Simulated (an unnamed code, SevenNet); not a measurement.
For fluorite BaF2, the machine-learned potential SevenNet-0 (trained on PBE and PBE+U data) gives:

equilibrium lattice constant a: 6.274 Å
elastic constant C11: 97.1 GPa
elastic constant C44: 26.4 GPa
Voigt–Reuss–Hill shear modulus: 26.3 GPa

Q: What does HSE06 in the unnamed code (PAW) give for the same quantities?

A: 
- lattice constant a: 6.208 Å (decreases by 1.1 %)
- elastic constant C11: 92.6 GPa (decreases by 4.6 %)
- elastic constant C44: 25.5 GPa (drops by 3.4 %)
- Voigt–Reuss–Hill shear modulus: 25.8 GPa (shrinks by 1.9 %)

Changes are worked out from the printed values.

Unless a cell is named, each level is at its own relaxed cell (SevenNet-0 20.58, HSE06 19.93 Å³/atom).

The unnamed code's density-functional and Hartree–Fock values are scalar-relativistic unless marked +SOC, with PAW data made under PBE.

The unnamed code is an electronic-structure program.
